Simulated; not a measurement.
System: C$_{7}$H$_{13}$, net charge 0, doublet state. It need not be the lowest isomer of its formula. SMILES: C[C@@H]1C[CH][C@H](C)C1
Structure (B3LYP-D3(BJ)/def2-TZVP minimum search):
```
C
H 1 1.0915
H 1 1.0960 2 107.46
C 1 1.5354 2 112.96 3 120.58
H 4 1.0959 1 107.85 2 47.20
C 4 1.5210 5 108.73 1 124.85
H 6 1.0923 4 111.38 5 -59.83
H 6 1.0924 7 107.72 4 -122.40
H 6 1.0934 7 107.80 8 -116.05
C 1 1.5411 2 113.02 3 -120.43
H 10 1.1034 1 108.12 2 -38.51
C 10 1.4963 11 109.26 1 110.97
H 12 1.0817 10 123.64 11 77.06
C 12 1.4902 13 124.47 10 179.44
H 14 1.0954 12 113.69 13 -45.89
H 14 1.1023 15 105.61 12 -122.31
C 10 1.5288 11 107.27 12 125.06
H 17 1.0919 10 111.16 11 -60.93
H 17 1.0923 18 107.93 10 121.45
H 17 1.0925 18 107.84 19 116.65
```
Charge 0, spin multiplicity 2.


Wanted: enthalpy of formation at 298 K (from the atomisation energy, B3LYP-D3(BJ)/def2-TZVP harmonic zero-point and thermal terms from the program, and the atoms' enthalpies of formation in the G2/97 table; no spin-orbit terms, and no core term in the frozen-core levels), in kcal/mol. Correlated levels leave the core frozen unless marked. UHF or UKS for open shells. No spin-orbit coupling. No relativistic terms. The coupled-cluster limit lacks core correlation, which all-electron functionals hold. CBS(X,Y): correlation extrapolated as X^-3; Hartree-Fock from the larger set. [CCSD(T)-MP2]/basis is that difference in the basis named.

```
level                          program  enthalpy of formation at 298 K (kcal/mol)
----------------------  --------------  -----------------------------------------
HF/6-31G                       unnamed                                      535.6
HF/cc-pVQZ                     unnamed                                      480.6
BLYP-D3(BJ)/def2-TZVPD  unnamed + dftd3                                       27.1
BLYP-D4/def2-TZVPD     unnamed + dftd4                                       26.5
```

Problem. Estimate the value at RI-MP2/CBS(cc-pVTZ,cc-pVQZ)+[CCSD(T)-MP2]/cc-pVTZ as computed with an electronic-structure code.

Solution. 15.0 kcal/mol, so BLYP-D4/def2-TZVPD differs from it by 11.5 kcal/mol.
